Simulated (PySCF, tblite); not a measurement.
**fumaronitrile (C₄H₂N₂): isotopologues and vibrational averages**

How do isotopes change the rotational constants and shieldings of fumaronitrile (C₄H₂N₂) (`N#C/C=C/C#N`)?

Computed with tblite 0.8.0 (tight binding) and PySCF 2.14.0 (DFT, with response routines of our own); each step states its level. Atoms count from 0 throughout.

## (1) The starting structure

8 atoms, charge 0, multiplicity 1; geometry from: force field or distance geometry start.

Bonds of the start (Å): C1–C2 1.48, C2–C3 1.26, C2–H6 1.10, C3–C4 1.43, C3–H7 1.10, C4–N5 1.14, N0–C1 1.12.

## (2) GFN2-xTB relaxation, lowest of a short conformer search

What the job is given:

```
{"job": {"xc": "GFN2-xTB", "basis": "xTB", "kind": "relax"}, "charge": 0, "multiplicity": 1}
N     -2.923500    -0.270700     0.121900
C     -1.871200     0.105000     0.030500
C     -0.444700     0.497200     0.003600
C      0.448300    -0.392000     0.016400
C      1.852600    -0.125400     0.011200
N      2.965100     0.110400    -0.074300
H     -0.179200     1.557700    -0.130200
H      0.188900    -1.444600     0.173400
```

Command:

```
> OMP_NUM_THREADS=1 python ens_run.py task.json out
```

One launch serves the whole session.

What it wrote:

```text
step      E/eV     max force
  0    -416.17705    6.234
  1    -415.87112    8.894
  2    -416.41011    2.726
  3    -416.42775    3.118
  4    -416.50813    0.991
  5    -416.50240    1.715
  6    -416.52285    0.390
  7    -416.52828    0.231
  8    -416.53338    0.192
  9    -416.53467    0.119
 10    -416.53605    0.134
 11    -416.53737    0.197
 12    -416.53850    0.144
 13    -416.53937    0.110
 14    -416.54036    0.113
 15    -416.54152    0.185
 16    -416.54256    0.166
 17    -416.54317    0.081
 18    -416.54346    0.061
 19    -416.54367    0.062
 20    -416.54388    0.071
 21    -416.54407    0.056
 22    -416.54425    0.054
 23    -416.54440    0.061
 24    -416.54452    0.045
 25    -416.54461    0.035
 26    -416.54471    0.046
 27    -416.54484    0.071
 28    -416.54500    0.077
 29    -416.54515    0.047
 30    -416.54525    0.023
 31    -416.54531    0.038
 32    -416.54535    0.032
 33    -416.54536    0.013
 34    -416.54536    0.003
```

Gain 0.368 eV; displacement 0.08 Å root mean square.

## (3) Tight optimisation and Hessian

What the job is given:

```
{"job": {"xc": "PBE0", "basis": "pcSseg-1", "grid": 2, "temperatures": [500, 1000], "kind": "geom"}, "charge": 0, "multiplicity": 1}
N     -2.955025    -0.148777     0.104247
C     -1.843454     0.125859     0.050175
C     -0.479543     0.466902    -0.015725
C      0.488638    -0.457382     0.054343
C      1.852568    -0.116291    -0.011945
N      2.964209     0.157867    -0.066697
H     -0.255980     1.520584    -0.126519
H      0.264815    -1.511112     0.164545
```

What it wrote:

```text
step   0  E = -7149.1163741 eV  max force = 1.10789
step   1  E = -7149.1361713 eV  max force = 0.07081
step   2  E = -7149.1362880 eV  max force = 0.01396
step   3  E = -7149.1362950 eV  max force = 0.00050
step   4  E = -7149.1362950 eV  max force = 0.00050
step   5  E = -7149.1362951 eV  max force = 0.00011
harmonic wavenumbers (cm-1): 127.7 136.5 258.4 388.6 543.7 545.9 567.0 876.0 982.4 1034.2 1040.6 1280.9 1316.1 1696.9 2360.2 2376.4 3200.9 3205.9
```

Wall time 4.7 min (1 thread of Arm Neoverse V1, shared host); peak memory 0.51 GiB.

## (4) Displacements along the modes, parent

What the job is given:

```
{"job": {"xc": "PBE0", "basis": "pcSseg-1", "grid": 2, "temperatures": [500, 1000], "kind": "vib", "mass_numbers": [14, 12, 12, 12, 12, 14, 1, 1]}, "charge": 0, "multiplicity": 1}
N     -2.982539    -0.142886     0.104342
C     -1.857821     0.114830     0.051934
C     -0.483001     0.463107    -0.015369
C      0.492058    -0.453695     0.053475
C      1.866878    -0.105418    -0.013827
N      2.991596     0.152299    -0.066236
H     -0.253247     1.521571    -0.126743
H      0.262304    -1.512159     0.164849
```

What it wrote:

```text
mode    cm-1    km/mol   phi_rrr   E(+)/cm-1  E(-)/cm-1
  1    127.74    15.38       0.0      24.25      24.25
  2    136.53    18.41       0.0      25.92      25.92
  3    258.39     0.00     -21.6      46.26      47.89
  4    388.65     0.00      -0.8      70.73      70.90
  5    543.70     0.00       5.7      98.13      97.73
  6    545.93     0.62      -0.0      98.48      98.48
  7    567.02     3.17       0.0     102.20     102.20
  8    876.04     0.00      -0.2     158.80     158.94
  9    982.44    63.52      -0.0     178.51     178.51
 10   1034.17     0.00     -60.6     183.96     188.38
 11   1040.58     9.35       0.0     187.46     187.46
 12   1280.89     2.35      -0.0     231.29     231.29
 13   1316.13     0.00     -97.6     233.72     240.68
 14   1696.86     0.00    -348.5     293.35     318.46
 15   2360.19     0.00    -436.2     409.54     440.93
 16   2376.36     3.81      -0.1     428.12     428.12
 17   3200.90     0.00    1380.0     628.49     529.26
 18   3205.88    12.35      -1.3     579.73     579.83
```

It took 4.6 min on 1 thread of Arm Neoverse V1, shared host; peak memory 0.6 GiB.

## (5) Displacements along the modes, 2H at atom 6

What the job is given:

```
{"job": {"xc": "PBE0", "basis": "pcSseg-1", "grid": 2, "temperatures": [500, 1000], "kind": "vib", "mass_numbers": [14, 12, 12, 12, 12, 14, 2, 1]}, "charge": 0, "multiplicity": 1}
N     -2.982539    -0.142886     0.104342
C     -1.857821     0.114830     0.051934
C     -0.483001     0.463107    -0.015369
C      0.492058    -0.453695     0.053475
C      1.866878    -0.105418    -0.013827
N      2.991596     0.152299    -0.066236
H     -0.253247     1.521571    -0.126743
H      0.262304    -1.512159     0.164849
```

What it wrote:

```text
mode    cm-1    km/mol   phi_rrr   E(+)/cm-1  E(-)/cm-1
  1    126.87    15.24       0.1      24.08      24.09
  2    135.22    18.07       0.0      25.65      25.65
  3    254.70     0.00      20.5      47.17      45.63
  4    377.57     0.00      -0.8      68.69      68.84
  5    531.25     0.40      -8.9      95.53      96.17
  6    543.71     0.00       6.0      98.15      97.72
  7    564.51     2.46       0.1     101.76     101.75
  8    761.97    14.22       0.1     138.05     138.00
  9    896.63     2.97      43.7     163.18     159.98
 10    923.28    33.58       0.2     169.38     169.47
 11   1037.14     5.29    -163.8     180.92     192.74
 12   1103.21     0.98    -117.0     194.50     202.92
 13   1293.62     1.06     -58.3     231.66     235.82
 14   1679.75     0.09     342.6     315.14     290.47
 15   2354.08     1.75     -30.1     423.20     425.36
 16   2367.16     3.27    -553.1     406.83     446.64
 17   2383.39     1.35    -399.8     415.16     443.93
 18   3203.37     6.12    1949.0     652.07     512.17
```

Wall time 5 min (1 thread of Arm Neoverse V1, shared host); peak memory 0.57 GiB.

## (6) Vibrational averages by isotopologue

What the job is given:

```
{"job": {"xc": "PBE0", "basis": "pcSseg-1", "grid": 2, "temperatures": [500, 1000], "kind": "iso"}, "charge": 0, "multiplicity": 1}
N     -2.982539    -0.142886     0.104342
C     -1.857821     0.114830     0.051934
C     -0.483001     0.463107    -0.015369
C      0.492058    -0.453695     0.053475
C      1.866878    -0.105418    -0.013827
N      2.991596     0.152299    -0.066236
H     -0.253247     1.521571    -0.126743
H      0.262304    -1.512159     0.164849
```

What it wrote:

```text
parent
  Be/MHz 47306.831 1490.066 1444.565
  B0/MHz 47194.733 1487.113 1441.188
  ZPE/cm-1 10969.2
  <sigma>(0 K)/ppm -84.513 63.288 54.843 54.844 63.288 -84.514 24.866 24.866
2H at atom 6
  Be/MHz 38892.248 1489.795 1434.833
  B0/MHz 38771.137 1486.984 1431.534
  ZPE/cm-1 10268.7
  <sigma>(0 K)/ppm -84.491 63.304 55.097 54.959 63.308 -84.534 24.971 24.870
```

Rotational constants (MHz) at equilibrium and in the ground state:

```csv
isotopologue,Be,B0,zero-point change (cm⁻¹)
parent,"47306.8, 1490.1, 1444.6","47194.7, 1487.1, 1441.2",0.0
2H at atom 6,"38892.2, 1489.8, 1434.8","38771.1, 1487.0, 1431.5",-700.5
```

Shieldings of the first species (ppm): at equilibrium, the vibrational parts at 0 K, and the averages:

```csv
atom,equilibrium,anharmonic,harmonic,0 K,500 K,1000 K
N0,-78.04,1.65,-8.13,-84.51,-86.93,-91.46
C1,64.80,0.51,-2.02,63.29,62.82,61.95
C2,58.17,-0.84,-2.49,54.84,54.36,53.10
C3,58.17,-0.84,-2.49,54.84,54.36,53.11
C4,64.80,0.51,-2.02,63.29,62.82,61.95
N5,-78.04,1.65,-8.13,-84.51,-86.93,-91.46
H6,25.36,-0.12,-0.38,24.87,24.83,24.71
H7,25.36,-0.12,-0.38,24.87,24.83,24.71
```

Isotope effects on the shieldings at 0 K (ppb; positive means more shielded):

```csv
atom,2H at atom 6
N0,22
C1,16
C2,253
C3,114
C4,21
N5,-20
H6,104
H7,3
```

## (7) Tight optimisation and Hessian, xc B97-2; basis cc-pVDZ

What the job is given:

```
{"job": {"xc": "B97-2", "basis": "cc-pVDZ", "grid": 2, "temperatures": [500, 1000], "j": false, "kind": "geom"}, "charge": 0, "multiplicity": 1}
N     -2.955025    -0.148777     0.104247
C     -1.843454     0.125859     0.050175
C     -0.479543     0.466902    -0.015725
C      0.488638    -0.457382     0.054343
C      1.852568    -0.116291    -0.011945
N      2.964209     0.157867    -0.066697
H     -0.255980     1.520584    -0.126519
H      0.264815    -1.511112     0.164545
```

What it wrote:

```text
step   0  E = -7156.3968974 eV  max force = 2.17271
step   1  E = -7156.4534819 eV  max force = 0.07447
step   2  E = -7156.4536506 eV  max force = 0.01407
step   3  E = -7156.4536585 eV  max force = 0.00118
step   4  E = -7156.4536585 eV  max force = 0.00118
step   5  E = -7156.4536585 eV  max force = 0.00012
harmonic wavenumbers (cm-1): 126.6 136.0 257.3 389.0 541.0 542.0 562.9 859.5 976.6 1032.1 1044.0 1269.1 1308.1 1694.1 2350.9 2367.9 3225.2 3229.8
```

Wall time 4 min (1 thread of Arm Neoverse V1, shared host); peak memory 0.53 GiB.

## (8) Displacements along the modes, xc B97-2; basis cc-pVDZ; parent

What the job is given:

```
{"job": {"xc": "B97-2", "basis": "cc-pVDZ", "grid": 2, "temperatures": [500, 1000], "j": false, "kind": "vib", "mass_numbers": [14, 12, 12, 12, 12, 14, 1, 1]}, "charge": 0, "multiplicity": 1}
N     -2.996502    -0.145208     0.104899
C     -1.863991     0.116107     0.051957
C     -0.484834     0.466169    -0.015620
C      0.493892    -0.456756     0.053726
C      1.873048    -0.106694    -0.013850
N      3.005559     0.154621    -0.066793
H     -0.252341     1.525842    -0.127197
H      0.261399    -1.516429     0.165303
```

What it wrote:

```text
mode    cm-1    km/mol   phi_rrr   E(+)/cm-1  E(-)/cm-1
  1    126.61    14.37      -0.0      24.05      24.05
  2    136.03    16.35       0.0      25.81      25.81
  3    257.34     0.00      21.1      47.68      46.09
  4    388.99     0.00      -0.8      70.80      70.90
  5    540.96     0.78      -0.4      97.58      97.61
  6    542.01     0.00       6.1      97.84      97.41
  7    562.86     2.39       0.0     101.44     101.44
  8    859.45     0.00       0.0     155.90     155.93
  9    976.64    46.04      -0.0     177.46     177.47
 10   1032.07     0.00     -63.8     183.47     188.12
 11   1043.96     9.54      -0.7     188.07     188.11
 12   1269.12     1.71       0.0     229.19     229.19
 13   1308.13     0.00     -96.2     232.32     239.18
 14   1694.10     0.00    -360.5     292.44     318.41
 15   2350.91     0.00    -434.4     407.93     439.19
 16   2367.92     3.62       0.2     426.60     426.58
 17   3225.18     0.00    1410.2     634.05     532.66
 18   3229.84     6.70      -8.3     583.90     584.49
```

Wall time 3.9 min (1 thread of Arm Neoverse V1, shared host); peak memory 0.53 GiB.

## (9) Displacements along the modes, xc B97-2; basis cc-pVDZ; 2H at atom 6

What the job is given:

```
{"job": {"xc": "B97-2", "basis": "cc-pVDZ", "grid": 2, "temperatures": [500, 1000], "j": false, "kind": "vib", "mass_numbers": [14, 12, 12, 12, 12, 14, 2, 1]}, "charge": 0, "multiplicity": 1}
N     -2.996502    -0.145208     0.104899
C     -1.863991     0.116107     0.051957
C     -0.484834     0.466169    -0.015620
C      0.493892    -0.456756     0.053726
C      1.873048    -0.106694    -0.013850
N      3.005559     0.154621    -0.066793
H     -0.252341     1.525842    -0.127197
H      0.261399    -1.516429     0.165303
```

What it wrote:

```text
mode    cm-1    km/mol   phi_rrr   E(+)/cm-1  E(-)/cm-1
  1    125.75    14.23       0.2      23.88      23.88
  2    134.72    16.05       0.0      25.54      25.54
  3    253.66     0.00      20.0      46.96      45.46
  4    377.79     0.00      -0.8      68.74      68.83
  5    526.39     0.54      -7.7      94.71      95.26
  6    542.01     0.00       6.3      97.85      97.40
  7    560.59     1.90       0.0     101.04     101.03
  8    750.84     9.13       0.0     136.01     136.02
  9    892.28     2.69      43.6     162.41     159.23
 10    913.27    25.26       0.1     167.70     167.72
 11   1037.83     5.19    -163.6     181.06     192.87
 12   1100.20     1.40    -128.0     193.57     202.78
 13   1284.17     0.80     -59.4     229.95     234.20
 14   1677.87     0.07     352.1     315.16     289.80
 15   2348.39     0.32    -385.9     409.22     436.98
 16   2363.93     4.34    -297.2     415.20     436.59
 17   2391.94     0.44     943.4     466.44     398.64
 18   3227.49     3.33    1994.4     658.23     515.11
```

Wall time 3.9 min (1 thread of Arm Neoverse V1, shared host); peak memory 0.53 GiB.

## (10) Vibrational averages by isotopologue, second settings

What the job is given:

```
{"job": {"xc": "B97-2", "basis": "cc-pVDZ", "grid": 2, "temperatures": [500, 1000], "j": false, "kind": "iso"}, "charge": 0, "multiplicity": 1}
N     -2.996502    -0.145208     0.104899
C     -1.863991     0.116107     0.051957
C     -0.484834     0.466169    -0.015620
C      0.493892    -0.456756     0.053726
C      1.873048    -0.106694    -0.013850
N      3.005559     0.154621    -0.066793
H     -0.252341     1.525842    -0.127197
H      0.261399    -1.516429     0.165303
```

What it wrote:

```text
parent
  Be/MHz 46781.121 1477.263 1432.042
  B0/MHz 46666.037 1474.003 1428.382
  ZPE/cm-1 10956.1
  <sigma>(0 K)/ppm -46.023 84.233 73.838 73.838 84.230 -46.018 25.124 25.124
2H at atom 6
  Be/MHz 38497.238 1477.001 1422.427
  B0/MHz 38372.4 1473.902 1418.866
  ZPE/cm-1 10254.6
  <sigma>(0 K)/ppm -45.998 84.252 74.102 73.943 84.241 -46.034 25.225 25.128
```

It took 12 min on 1 thread of Arm Neoverse V1, shared host; peak memory 0.6 GiB. This counts the runs that the step sums up.

Rotational constants (MHz) at equilibrium and in the ground state:

```csv
isotopologue,Be,B0,zero-point change (cm⁻¹)
parent,"46781.1, 1477.3, 1432.0","46666.0, 1474.0, 1428.4",0.0
2H at atom 6,"38497.2, 1477.0, 1422.4","38372.4, 1473.9, 1418.9",-701.5
```

Shieldings of the first species (ppm): at equilibrium, the vibrational parts at 0 K, and the averages:

```csv
atom,equilibrium,anharmonic,harmonic,0 K,500 K,1000 K
N0,-39.81,1.53,-7.75,-46.02,-48.39,-52.84
C1,85.75,0.52,-2.04,84.23,83.78,82.92
C2,77.08,-0.90,-2.35,73.84,73.31,72.01
C3,77.08,-0.90,-2.35,73.84,73.31,72.01
C4,85.75,0.52,-2.05,84.23,83.78,82.90
N5,-39.81,1.53,-7.74,-46.02,-48.38,-52.82
H6,25.61,-0.12,-0.37,25.12,25.08,24.95
H7,25.61,-0.12,-0.37,25.12,25.08,24.95
```

Isotope effects on the shieldings at 0 K (ppb; positive means more shielded):

```csv
atom,2H at atom 6
N0,24
C1,18
C2,264
C3,105
C4,12
N5,-15
H6,101
H7,4
```

## (11) Summary of results

| quantity | value |
| --- | --- |
| point group | C2h |
| B0 of the first species | 47194.7, 1487.1, 1441.2 MHz |
| zero-point energy | 10969 cm⁻¹ |
| zero-point change of σ(N5) | -6.48 ppm |

Zero-point motion changes the shielding of N0, N5 most, by -6.48 ppm. The largest secondary isotope effect is 253 ppb on C2, 1 bond from the change (2H at atom 6). The job flags a low mode; perturbation theory is less sure for low modes.
